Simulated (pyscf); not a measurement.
Optimised with ωB97X-D3(BJ)/def2-SVP in PySCF.

Question: `[OH][Si]([F])([F])[F]` + `[F][C]([F])[F]` [doublet] -> `[F][C]([F])([F])[O][Si]([F])([F])[F]` + `[H]` [doublet]
Surface: doublet. Broken: H–O. Formed: C–O. Give ΔE‡ and ΔE from M06-2X/def2-TZVP, relative to the separated reactants.

Answer: ΔE‡ = 51.9 kcal/mol, ΔE = +9.6 kcal/mol. ωB97M-D3(BJ)/def2-TZVP gives 52.0 kcal/mol and +10.7 kcal/mol. Zero-point energy shifts the barrier by -3.2 kcal/mol. It is a substitution at O, with an imaginary mode of 1743i cm⁻¹. One saddle was located; it need not be the lowest between these sides. The angle at the attacked O is 155°.
